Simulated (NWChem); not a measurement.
A series in which one site is exchanged, each optimised at PBE0/def2-SVP with NWChem, gas phase unless a solvent is named. For some, no frequency run checked for a minimum. def2 effective core potentials on Hf; no spin-orbit coupling.

A: [F][TiH]([F])[F] (TiHF$_{3}$; site = Ti)
B: [F][GeH]([F])[F] (GeHF3; site = Ge)
C: C(F)(F)F (CHF$_{3}$; site = C)
D: [F][HfH]([F])[F] (HfHF$_{3}$; site = Hf)

Values for A:

- dipole (D), PBE0/def2-SVP = 0.11
- orbital gap (eV), PBE0/def2-SVP = 6.72
- vertical ionisation energy, ΔSCF, B3LYP/def2-SVP (eV) = 12.30
- static polarisability, B3LYP/def2-SVPD (bohr³) = 35.5
- lowest singlet excitation, B3LYP/def2-SVPD, TDA (eV) = 4.25

Question: How do these values change for the other members?

Answer: 
```csv
change from A,B,C,D
"dipole (D), PBE0/def2-SVP",+2.35,+1.39,-0.05
"orbital gap (eV), PBE0/def2-SVP",+4.15,+6.80,+1.21
"vertical ionisation energy, ΔSCF, B3LYP/def2-SVP (eV)",+1.48,+1.87,-0.35
"static polarisability, B3LYP/def2-SVPD (bohr³)",-7.0,-17.0,+3.8
"lowest singlet excitation, B3LYP/def2-SVPD, TDA (eV)",+4.92,+6.44,+1.84
```
